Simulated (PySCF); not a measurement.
Electrostatic solvation of a mixed set.

Level: wB97X-D/pcSseg-2 in PySCF, non-relativistic, each on one gas-phase PBE0-D3(BJ)/def2-TZVP geometry that isn't relaxed in the solvent. The solvent is an IEF-PCM continuum (Bondi radii, 1.10 Å for H, scaled by 1.2). Specific hydrogen bonds and non-electrostatic terms are outside this model. Spin–orbit coupling is left out although an atom past zinc is present.

Problem. Order them by E(solvent) − E(gas) in chloroform (ε = 4.711), most negative first (kJ/mol).
A. `[BH2:1][OH:2]` with H–B1–O2–H 180° and 0° (borinic acid)
B. formyl fluoride (`O=CF`)
C. `CC1=CSC=C1`
D. `S=P([S-])([S-])[S-]`
E. `[CH3][GeH2][Br]` (methylgermylbromide)
F. `N#[C][GeH3]` (germyl cyanide)

Solution. D (-1377.4), F (-15.2), B (-12.8), A (-10.9), C (-8.4), E (-7.3).

```csv
SMILES,charge,ΔE (kJ/mol),polarisation term (kJ/mol),HOMO shift (eV),dipole gas (D),dipole solvent (D),atoms
S=P([S-])([S-])[S-],-3,-1377.4,-1388.4,-9.54,–,–,5
N#[C][GeH3],0,-15.2,-17.9,+0.01,3.95,4.76,6
O=CF,0,-12.8,-14.4,+0.05,2.17,2.53,4
BO,0,-10.9,-12.0,+0.02,1.60,1.84,5
Cc1ccsc1,0,-8.4,-9.1,0.00,0.93,1.18,12
[CH3][GeH2][Br],0,-7.3,-8.4,-0.06,2.50,3.10,8
```

The ion comes first with 1377.4 kJ/mol, the neutral species gain 15.2 at most. The polarisation term is half the interaction of the solute with the induced surface charges. No dipole is given for ions, as it depends on the origin.

wB97X-D is run here without its empirical dispersion term; that term would change no orbital, density or response property at a fixed geometry.

Cost: 12 timed runs behind this (wB97X-D/pcSseg-2 NMR shielding; inputs of 4 to 12 atoms) took 2.8 s to 1.7 min of wall time each (median 18 s), on one thread of various AMD EPYC and Arm Neoverse processors. The hosts were shared with other jobs, which can slow a run.
